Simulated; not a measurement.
`CC(Cl)CCCl` + H₂ → `CCC(C)Cl` + HCl at 600 K and 1 bar (hydrogenolysis of a C–Cl bond).

Calculated with an electronic-structure code (gas phase, PBE0-D4/def2-TZVP geometries, no zero-point term in ΔE). CCSD(T)/CBS is the MP2 limit (def2-TZVPP, def2-QZVPP) plus CCSD(T) − MP2 in def2-TZVPP, frozen cores. This one scheme is used for every species. Each species was taken in one conformer, which may not be the lowest.

```json
{"species": "`CC(Cl)CCCl`", "CCSD(T)/CBS energy (Eh)": "-1076.59945", "H − E (kJ/mol)": "370.4", "S (J/(mol·K))": "470.1"}
{"species": "H₂", "CCSD(T)/CBS energy (Eh)": "-1.17544", "H − E (kJ/mol)": "43.9", "S (J/(mol·K))": "150.8"}
{"species": "`CCC(C)Cl`", "CCSD(T)/CBS energy (Eh)": "-617.42376", "H − E (kJ/mol)": "386.5", "S (J/(mol·K))": "429.5"}
{"species": "HCl", "CCSD(T)/CBS energy (Eh)": "-460.38127", "H − E (kJ/mol)": "35.4", "S (J/(mol·K))": "207.2"}
```

H − E and S are ideal-gas, rigid-rotor, harmonic terms from PBE0-D4/def2-TZVP, for one conformer and one mirror image of each species. For small species the MP2-based limit differs from directly extrapolated CCSD(T) by up to some mEh (0.8 for H₂); such offsets cancel only in part. 1 Eh = 2625.50 kJ/mol, R = 8.31446 J/(mol·K).

**Question.** By hand: ΔE, ΔH, ΔS and ΔG.

**Answer.** ΔE = (-617.42376) + (-460.38127) − (-1076.59945) − (-1.17544) = -0.03014 Eh = -79.1 kJ/mol. Δ(H − E) = 386.5 + 35.4 − 370.4 − 43.9 = 7.6, so ΔH = -71.5 kJ/mol. ΔS = 429.5 + 207.2 − 470.1 − 150.8 = 15.8 J/(mol·K). ΔG = -71.5 − 600 × (15.8)/1000 = -81.0 kJ/mol.

**Question.** By hand: the equilibrium constant, and the temperature at which ΔG would vanish if ΔH and ΔS stayed fixed.

**Answer.** log₁₀ K = −ΔG/(RT ln 10) = 7.1. ΔH and −TΔS have one sign here, so there is no such temperature.

ΔH outweighs TΔS. A doubt of 5 kJ/mol in ΔE shifts log₁₀ K by 0.4 here. Other conformers and mirror images would add mixing entropy, several J/(mol·K) or more a flexible species. These are equilibria of isolated gas molecules and say nothing of rates. Largest T1 diagnostic: 0.009 (customary marks: 0.02 for closed shells, 0.045 for open ones).

Wall times of runs on species here (2 to 14 atoms): CCSD(T)/def2-QZVPP single point (2 runs), 0.15 to 0.95 s each on 2 threads; CCSD(T)/def2-TZVPP single point (4 runs), 0.1 s to 4.3 min each on 2 to 4 threads, plus one NVIDIA H100 GPU for one of the runs; PBE0-D4/def2-TZVP relaxation (4 runs), 0.15 to 25 s each on 2 to 4 threads, plus one NVIDIA H100 GPU for one of the runs; PBE0-D4/def2-TZVP vibrational analysis (4 runs), 0.15 s to 3.1 min each on 2 to 4 threads, plus one NVIDIA H100 GPU for one of the runs. They ran on AMD EPYC 7R13 or Arm Neoverse V2 (where recorded). Some hosts and some GPUs were shared, so the times are rough. The program was a development build.
